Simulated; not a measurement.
Starting geometry of a relaxation: SiH4 (intended: SMILES [SiH4]), every atom displaced at random, sigma 0.10 A.

```xyz
5

Si    -0.0317    -0.0524     0.0057
H     -0.0488     1.1754    -0.6882
H     -0.7850     0.1007     1.3522
H      1.3486    -0.1349     0.2277
H     -0.4830    -1.0888    -0.8974
```
Charge 0, spin multiplicity 1.

Calculation: frozen-core CCSD(T)/def2-TZVP, restricted.

After 4 energy evaluations the energy has fallen by 27.48 kJ/mol and the intended bonds are there. The end point (Td): minimum.

Final geometry:
```xyz
5

Si     0.0000     0.0000     0.0000
H     -0.1494     1.2796    -0.7295
H     -0.7670     0.0606     1.2648
H      1.4308    -0.2323     0.3011
H     -0.5144    -1.1079    -0.8365
```

Bonds are judged by distance (1.2 times the sum of covalent radii, 1.32 for bridging hydrogen, 1.5 where pieces are held stiffly; atoms across a flat four-ring of two O, N, S or halogen bridges, and doubly bridged s-block atoms, are not joined).
